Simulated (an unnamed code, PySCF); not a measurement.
Stretching the Li1–H2 bond in LiH (multiplicity 1 held). Energies count from the point at 1.591 Å.


| level | energy at R = 6.363 Å (kJ/mol) | minus FCI/cc-pVTZ | cost |
|---|---|---|---|
| R-HF/3-21G | 502.0 | 266.2 | - |
| R-HF/6-31G* | 487.7 | 251.9 | - |
| U-HF/6-31G* | 133.8 | -101.9 | - |
| R-HF/cc-pVTZ | 444.5 | 208.8 | - |
| U-HF/cc-pVTZ | 142.1 | -93.7 | - |
| R-PBE/cc-pVTZ | 301.4 | 65.7 | ×1 |
| U-PBE/cc-pVTZ | 223.0 | -12.8 | - |
| R-r2SCAN/cc-pVTZ | 326.0 | 90.2 | ×2 |
| U-r2SCAN/cc-pVTZ | 229.9 | -5.8 | - |
| U-B3LYP/6-31G* | 237.5 | 1.7 | - |
| R-B3LYP/cc-pVTZ | 338.7 | 102.9 | ×0.8 |
| U-B3LYP/cc-pVTZ | 243.9 | 8.1 | - |
| R-wB97X-V/cc-pVTZ | 436.9 | 201.1 | ×2 |
| U-wB97X-V/cc-pVTZ | 239.6 | 3.9 | - |
| R-MP2/6-31G* | 273.3 | 37.5 | - |
| R-MP2/cc-pVTZ | 332.5 | 96.7 | - |
| U-MP2/cc-pVTZ | 213.4 | -22.4 | - |
| R-SCS-MP2/cc-pVTZ | 310.1 | 74.3 | - |
| U-SCS-MP2/cc-pVTZ | 227.7 | -8.1 | - |
| R-CCSD/cc-pVTZ | 235.8 | 0.0 | - |
| U-CCSD/cc-pVTZ | 235.7 | 0.0 | - |
| R-CCSD(T)/cc-pVTZ | 235.8 | 0.0 | ×2 |
| U-CCSD(T)/cc-pVTZ | 235.7 | 0.0 | - |
| R-CCSDT/cc-pVTZ | 235.8 | 0.0 | - |
| R-CCSDT(Q)/cc-pVTZ | 235.8 | 0.0 | ×3 |
| CASSCF(2,2)/cc-pVTZ | 184.9 | -50.9 | - |
| SC-NEVPT2 on CASSCF(2,2)/cc-pVTZ | 215.7 | -20.1 | - |
| FIC-NEVPT4(SD) on CASSCF(2,2)/cc-pVTZ | 230.8 | -4.9 | - |
| FIC-MRCISD on CASSCF(2,2)/cc-pVTZ | 234.8 | -1.0 | - |
| FIC-MRCISD+Q on CASSCF(2,2)/cc-pVTZ | 235.5 | -0.3 | - |
| FCI/cc-pVTZ | 235.8 | 0.0 | - |

 Full CI is exact for the correlated electrons in its own basis alone.

The rows run from 133.8 (U-HF/6-31G*) to 502.0 kJ/mol (R-HF/3-21G). In cc-pVTZ the value moves U-HF 142.1, U-MP2 213.4, U-CCSD 235.7, U-CCSD(T) 235.7, a shift of 93.7 from U-HF to U-CCSD(T). The 4 U-functionals in cc-pVTZ without D3 or D4 span 20.9, from U-PBE to U-B3LYP.

Restricted levels (R-, RO-) in cc, def2 and unpolarised 6-31G sets keep to the state of the molecule at rest. U- levels take the lowest unrestricted solution at each point, which mixes spins at long bonds. Active spaces are followed from rest. Full CI gives the lowest state of the spin. With two correlated electrons CCSD equals full CI. Levels need not reach the same state.

Frozen-core correlation. Rows in 3-21G, 6-31G* carry no dispersion term and start afresh at each structure (6-31G* with six Cartesian d functions). MP2/6-31G* freezes PySCF's default core, which is smaller on s-block atoms.

Doubts at one or more of the structures used: a restricted determinant that unrestricted orbitals would lower (R-HF/3-21G, R-HF/6-31G*, R-HF/cc-pVTZ, R-PBE/cc-pVTZ, R-r2SCAN/cc-pVTZ, R-B3LYP/cc-pVTZ, R-wB97X-V/cc-pVTZ, R-MP2/6-31G*, R-MP2/cc-pVTZ, R-SCS-MP2/cc-pVTZ, R-CCSD/cc-pVTZ, R-CCSD(T)/cc-pVTZ, R-CCSDT/cc-pVTZ, R-CCSDT(Q)/cc-pVTZ); a spin-contaminated determinant (U-HF/6-31G*, U-HF/cc-pVTZ, U-PBE/cc-pVTZ, U-r2SCAN/cc-pVTZ, U-B3LYP/6-31G*, U-B3LYP/cc-pVTZ, U-wB97X-V/cc-pVTZ, U-MP2/cc-pVTZ, U-SCS-MP2/cc-pVTZ, U-CCSD/cc-pVTZ, U-CCSD(T)/cc-pVTZ); other coupled-cluster roots lie near (R-CCSD/cc-pVTZ, R-CCSD(T)/cc-pVTZ, R-CCSDT/cc-pVTZ, R-CCSDT(Q)/cc-pVTZ); T1 above 0.05 (R-CCSD/cc-pVTZ, R-CCSD(T)/cc-pVTZ, R-CCSDT/cc-pVTZ, R-CCSDT(Q)/cc-pVTZ).

The values were computed with the unnamed code (Gaussian basis) for Hartree–Fock, density functionals and correlated methods; PySCF for 3-21G rows, 6-31G* rows. Values without a source in brackets are computed.

Costs are rough ratios of core time to R-PBE/cc-pVTZ (about 0.8 s over the structures, on one shared machine); a dash marks a level with no comparable run of its own.

The unnamed code is a program for electronic structure.
